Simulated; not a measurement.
**Nudged elastic band run: C$_{2}$H$_{3}$N**

input.yaml

```yaml
crystal:
  periodic: [false, false, false]
  atoms:
    - { symbol: C, position_ang: [-0.341874, 0.107229, 0.321485] }
    - { symbol: C, position_ang: [0.682219, -0.21438, -0.642796] }
    - { symbol: "N", position_ang: [1.511879, -0.474157, -1.421769] }
    - { symbol: H, position_ang: [-0.37484, 1.196175, 0.504285] }
    - { symbol: H, position_ang: [-1.333786, -0.214086, -0.043386] }
    - { symbol: H, position_ang: [-0.143498, -0.40078, 1.282181] }
basis:
  gaussian: { orbitals: "6-31G*" }
hamiltonian:
  xc: lda
neb:
  order_check: false
  images: 5
  f_tol: 0.05
  max_iterations: 60
  final_atoms:
    - { symbol: C, position_ang: [-0.33387335, 0.10480305, 0.31430385] }
    - { symbol: C, position_ang: [1.49963229, -0.47069189, -1.41162872] }
    - { symbol: "N", position_ang: [0.65956217, -0.20709608, -0.62095878] }
    - { symbol: H, position_ang: [-0.36551576, 1.19487021, 0.49597369] }
    - { symbol: H, position_ang: [-1.3256199, -0.21757853, -0.05279904] }
    - { symbol: H, position_ang: [-0.13408544, -0.40430576, 1.27510899] }
  initial_path:
    images:
      - { positions_ang: [[-0.341874, 0.107229, 0.321485], [0.682219, -0.21438, -0.642796], [1.511879, -0.474157, -1.421769], [-0.37484, 1.196175, 0.504285], [-1.333786, -0.214086, -0.043386], [-0.143498, -0.40078, 1.282181]] }
      - { positions_ang: [[-0.31576986, 0.1032637, 0.31742919], [0.58333869, -0.18763206, -0.87956706], [1.42800412, -0.44745554, -1.13030694], [-0.3230131, 1.18579197, 0.49256398], [-1.29337763, -0.23241576, -0.04984484], [-0.07908222, -0.42155131, 1.24972567]] }
      - { positions_ang: [[-0.28966572, 0.09929841, 0.31337338], [0.48445839, -0.16088411, -1.11633811], [1.34412924, -0.42075408, -0.83884488], [-0.2711862, 1.17540893, 0.48084295], [-1.25296927, -0.25074553, -0.05630367], [-0.01466644, -0.44232262, 1.21727034]] }
      - { positions_ang: [[-0.26356158, 0.09533311, 0.30931757], [0.38557808, -0.13413617, -1.35310917], [1.26025436, -0.39405262, -0.54738283], [-0.2193593, 1.1650259, 0.46912193], [-1.2125609, -0.26907529, -0.06276251], [0.04974933, -0.46309393, 1.184815]] }
      - { positions_ang: [[-0.28699884, 0.09848976, 0.31097966], [0.75692948, -0.24632141, -1.37261568], [1.06002363, -0.33173377, -0.57190814], [-0.26807812, 1.174974, 0.47807251], [-1.25024723, -0.2519097, -0.05944135], [-0.01152892, -0.44349788, 1.214913]] }
      - { positions_ang: [[-0.31043609, 0.1016464, 0.31264176], [1.12828089, -0.35850665, -1.3921222], [0.8597929, -0.26941492, -0.59643346], [-0.31679694, 1.18492211, 0.4870231], [-1.28793357, -0.23474412, -0.05612019], [-0.07280718, -0.42390182, 1.24501099]] }
      - { positions_ang: [[-0.33387335, 0.10480305, 0.31430385], [1.49963229, -0.47069189, -1.41162872], [0.65956217, -0.20709608, -0.62095878], [-0.36551576, 1.19487021, 0.49597369], [-1.3256199, -0.21757853, -0.05279904], [-0.13408544, -0.40430576, 1.27510899]] }
```

Launched with:

```bash
$ dft run input.yaml --threads 1 --pin off --max-ram 2048MiB --backend cpu --events-out ev --progress --plain --runs-dir out
```

Output, in part (warnings, iteration lines, the closing report on the highest movable image, with atoms numbered from 0):

```
NEB end point (image 0): max|allowed force component| = 2.171e-2 eV/Å (the criterion of neb.relax_end_points is 1.000e-2)
NEB end point (image 6): max|allowed force component| = 3.440e-3 eV/Å (the criterion of neb.relax_end_points is 1.000e-2)
NEB iter   1: max|band force component| = 1.224e2 eV/Å  barrier→ = 15.7356 eV  barrier← = 14.6430 eV  Δτ_max = 0.1990 Å  (166 SCF iters)
NEB iter   2: max|band force component| = 1.174e1 eV/Å  barrier→ = 2.9156 eV  barrier← = 1.8230 eV  Δτ_max = 0.1686 Å  (163 SCF iters)
NEB iter   3: max|band force component| = 7.122e0 eV/Å  barrier→ = 2.9336 eV  barrier← = 1.8411 eV  Δτ_max = 0.0575 Å  (145 SCF iters)
NEB iter   4: max|band force component| = 3.845e0 eV/Å  barrier→ = 2.9156 eV  barrier← = 1.8231 eV  Δτ_max = 0.1546 Å  (142 SCF iters)
NEB iter   5: max|band force component| = 9.949e-1 eV/Å  barrier→ = 2.8878 eV  barrier← = 1.7952 eV  Δτ_max = 0.0622 Å  (148 SCF iters)
NEB iter   6: max|band force component| = 6.952e-1 eV/Å  barrier→ = 2.8789 eV  barrier← = 1.7863 eV  Δτ_max = 0.0615 Å  (137 SCF iters)
NEB iter   7: max|band force component| = 5.273e-1 eV/Å  barrier→ = 2.8733 eV  barrier← = 1.7807 eV  Δτ_max = 0.0432 Å  (136 SCF iters)
NEB iter   8: max|band force component| = 1.372e-1 eV/Å  barrier→ = 2.8709 eV  barrier← = 1.7783 eV  CI = image 3  Δτ_max = 0.0082 Å  (143 SCF iters)
NEB iter   9: max|band force component| = 3.479e-2 eV/Å  barrier→ = 2.8710 eV  barrier← = 1.7784 eV  CI = image 3  Δτ_max = 0.0000 Å  (339 SCF iters)
Total energy: -3577.19458613 eV, -131.4594763306 hartree
Atom 0 at    -0.246530     0.086782     0.254800 Å, force     0.007190    -0.030150     0.025237 eV/Å
Atom 1 at     0.487578     0.052001    -1.323803 Å, force     0.017573    -0.000750     0.014336 eV/Å
Atom 2 at     1.153454    -0.576151    -0.536197 Å, force    -0.003972     0.015333    -0.018185 eV/Å
Atom 3 at    -0.279242     1.172319     0.423994 Å, force     0.005475     0.013633    -0.019552 eV/Å
Atom 4 at    -1.228459    -0.336344     0.000930 Å, force    -0.020892     0.001305     0.006250 eV/Å
Atom 5 at     0.113299    -0.398605     1.180275 Å, force    -0.005374     0.000628    -0.008085 eV/Å
Dipole moment:    -0.330484     0.094013     0.414564 e Å
```

It converged. Neighbouring images differ by up to 1.6 eV, so the band resolves the path poorly. A vibrational analysis at the climbing image gives one clearly imaginary mode, 392i cm⁻¹: a first-order saddle point. The orbitals stay closed-shell, which can raise the energy where a bond breaks towards radicals; this wasn't checked here.

Final band (atoms are numbered from 1 in the order of the input):

```
image  path coordinate (Å)  energy (eV)  C1–C2 (Å)  C1–N3 (Å)
    0                 0.00         0.00       1.44       2.61
    1                 0.49         0.43       1.44       2.50
    2                 0.97         2.00       1.53       2.17
    3                 1.46         2.87       1.74       1.74
    4                 1.94         2.31       2.14       1.50
    5                 2.42         1.37       2.48       1.41
    6                 2.91         1.09       2.58       1.40
```

Time of the run: 15 s on 1 thread of AMD EPYC 9R45 96-Core Processor (Zen 5) (shared host), peak memory 0.12 GiB.
